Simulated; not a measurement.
fcc Pd was calculated with PBE (PAW).

A relaxed, unreconstructed slab of the (110) face has 12 atoms, two equal faces of 11.006 Å² each and an energy of -83672.0401 eV. A bulk cell of 2 atoms with the same orientation and in-plane k mesh has -13945.7088 eV. Energies are extrapolated to zero smearing.

Run with plane-wave cutoff 500 eV, 14×20×1 k mesh (along the axes of the cell as run), Fermi–Dirac smearing 0.1 eV, scalar-relativistic PAW data made under PBE.

Worked out: γ = (E_slab − N E_bulk per atom)/2A = [-83672.0401 − 12 × (-13945.7088/2)]/(2 × 11.006) = 0.1005 eV/Å². With 16.022 J/m² per eV/Å² this is 1.61 J/m², or 1.11 eV per surface cell and face.
